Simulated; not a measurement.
A nudged elastic band was laid between two geometries of CH₄BS (7 atoms, charge 0, multiplicity 2).

Level of theory: UKS PBE-D4/STO-3G.

- movable images: 7
- climbing image: yes
- spring: 5.0 eV/Å²
- optimiser: quadratic models (default)
- start path: through a guess of the saddle point
- force threshold: 0.03 eV/Å
- iteration limit: 60
- end points: relaxed

Initial state:

```xyz
7
Properties=species:S:1:pos:R:3
C -0.875 0.447 -0.156
B 0.217 -0.603 0.270
S 1.935 -0.414 0.036
H -1.575 -0.003 -0.889
H -0.484 1.381 -0.608
H -1.498 0.737 0.713
H 2.340 -1.613 0.588
```

Final state:

```xyz
7
Properties=species:S:1:pos:R:3
C -0.636 0.308 -0.109
B 0.740 -0.450 0.152
S 2.276 0.163 -0.266
H -1.282 -0.306 -0.767
H -0.533 1.307 -0.570
H -1.188 0.425 0.844
H 0.685 -1.515 0.670
```

Problem. What changes between the two ends?

Solution. Bonds broken: S3–H7. Bonds formed: B2–H7.

Problem. Give the energies along the band, and the barrier.

Solution. The forces met the threshold. The highest image is number 3 of 0 to 8, 1.18 eV above the first end and 2.81 eV above the last; the last end lies 1.63 eV below the first. A vibrational analysis at the climbing image gives one clearly imaginary mode, 1709i cm⁻¹: a first-order saddle point. Limits of this set-up: minimal basis.

| image | path coordinate (Å) | energy (eV) | S3–H7 (Å) | B2–H7 (Å) |
| --- | --- | --- | --- | --- |
| 0 | 0.00 | 0.00 | 1.38 | 2.37 |
| 1 | 0.33 | 0.12 | 1.37 | 2.20 |
| 2 | 0.67 | 0.64 | 1.37 | 1.90 |
| 3 | 1.00 | 1.18 | 1.48 | 1.56 |
| 4 | 1.25 | 0.61 | 1.69 | 1.38 |
| 5 | 1.49 | -0.42 | 1.93 | 1.27 |
| 6 | 1.73 | -1.14 | 2.15 | 1.21 |
| 7 | 1.97 | -1.52 | 2.35 | 1.19 |
| 8 | 2.22 | -1.63 | 2.50 | 1.19 |

Problem. What is the geometry of the highest image?

Solution. 
```xyz
7
Properties=species:S:1:pos:R:3:forces:R:3
C -0.783 0.416 -0.121 0.00 0.00 -0.01
B 0.476 -0.468 0.205 0.00 0.00 0.00
S 2.184 -0.416 -0.163 0.00 0.00 0.00
H -1.501 -0.149 -0.751 0.00 0.00 0.00
H -0.547 1.358 -0.657 0.00 0.00 0.00
H -1.336 0.687 0.801 0.00 0.00 0.00
H 1.568 -1.495 0.639 0.00 0.00 0.00
```

Problem. What are the harmonic wavenumbers there?

Solution. 1709i, 71, 310, 312, 744, 919, 1047, 1254, 1480, 1634, 1638, 2245, 3196, 3349, 3356 cm⁻¹.

The band took 15 iterations and of the order of 2.3 core-minutes.

Time of the run: 2.3 min on 1 thread of Intel(R) Xeon(R) Processor @ 2.70GHz (shared host), peak memory 0.11 GiB.
